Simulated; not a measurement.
System: wurtzite MgTe. Method: r²SCAN (PAW).

Run with plane-wave cutoff 600 eV, 12×12×6 k mesh (along the axes of the cell as run), Fermi–Dirac smearing 0.01 eV, scalar-relativistic PAW data made under PBE.

Starting structure:

```
CELL_PARAMETERS angstrom
      4.55000     0.00000     0.00000
     -2.27500     3.94042     0.00000
      0.00000     0.00000     7.39000
ATOMIC_POSITIONS crystal
  Mg 0.33333 0.66667 0.00000
  Mg 0.66667 0.33333 0.50000
  Te 0.33333 0.66667 0.37600
  Te 0.66667 0.33333 0.87600
```

**Question.** Into what structure does the relaxation of cell and atoms lead at this level, with the symmetry of the start kept?

**Answer.** The volume goes up by 2.1 %; final space group P6_3mc.
```
CELL_PARAMETERS angstrom
      4.57638     0.00000     0.00000
     -2.28819     3.96326     0.00000
      0.00000     0.00000     7.45606
ATOMIC_POSITIONS crystal
  Mg 0.33333 0.66667 0.99993
  Mg 0.66667 0.33333 0.49993
  Te 0.33333 0.66667 0.37607
  Te 0.66667 0.33333 0.87607
```
